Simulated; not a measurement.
Two isomers of C3H5FO: A = `FC1COC1`, B = `C=CC(O)F`.

Computed with an electronic-structure code on PBE0-D4/def2-TZVP structures; ΔE is electronic, products minus reactants. CBS: MP2 limit from def2 TZ/QZ plus the TZ coupled-cluster correction, frozen cores. DFT in def2-TZVPP. Each species was taken in one conformer, which may not be the lowest.

A:

Z-matrix (Å, degrees):
```
C
C 1 1.524
F 1 1.371 2 115.8
C 1 1.524 2 84.9 3 116.3
H 1 1.091 2 115.6 3 -127.7
O 2 1.435 1 90.9 3 -125.9
H 2 1.096 1 112.3 3 -11.2
H 2 1.093 1 117.7 3 118.2
H 4 1.096 1 112.3 2 -105.1
H 4 1.093 1 117.7 2 125.5
```

B:

Z-matrix (Å, degrees):
```
C
C 1 1.497
F 1 1.391 2 107.1
O 1 1.369 2 114.9 3 -122.6
H 1 1.095 2 111.8 3 115.9
C 2 1.323 1 123.9 3 140.8
H 2 1.086 1 114.9 3 -40.1
H 4 0.964 1 108.2 2 48.5
H 6 1.083 2 121.3 1 179.8
H 6 1.085 2 121.5 1 0.8
```

Problem. Which isomer does CCSD(T)/CBS put lower? Give the gap. (Best estimate.)

Solution. Computed: B, by 19.0 kcal/mol.

Problem. Give E(B) − E(A) in kcal/mol with PBE-D4, CCSD(T)/def2-TZVPP, B2PLYP, r2SCAN-D4, PBE0-D4, ωB97M-V, CCSD/def2-TZVPP. (An estimate is asked.)

Solution. The program gave: PBE-D4 -16.2, CCSD(T)/def2-TZVPP -18.4, B2PLYP -19.1, r2SCAN-D4 -18.0, PBE0-D4 -15.2, ωB97M-V -17.2, CCSD/def2-TZVPP -18.0. None reverses the order clearly.

Largest T1 diagnostic: 0.012.

From PBE to PBE0 (25 % exact exchange), in def2-TZVPP and without D4, E(B) − E(A) moves by +1.0 kcal/mol. In def2-TZVPP, CCSD(T) changes the Hartree–Fock value by +0.9 kcal/mol (the triples alone add −0.5 kcal/mol) and MP2 changes it by +1.1 kcal/mol.

Wall-clock times of runs on species here (10 atoms): PBE-D4/def2-TZVPP single point (2 runs), 1.5 to 1.7 s each; PBE0-D4/def2-TZVPP single point (2 runs), 1.6 s each; r2SCAN-D4/def2-TZVPP single point (2 runs), 2.7 to 3.2 s each; wB97M-V/def2-TZVPP single point (2 runs), 6.5 to 7 s each; PBE0-D4/def2-TZVP relaxation (2 runs), 18 s each; CCSD(T)/def2-TZVPP single point (2 runs), 78 to 85 s each. They ran on 4 threads of Arm Neoverse V2. The hosts were shared, and the program was a development build.
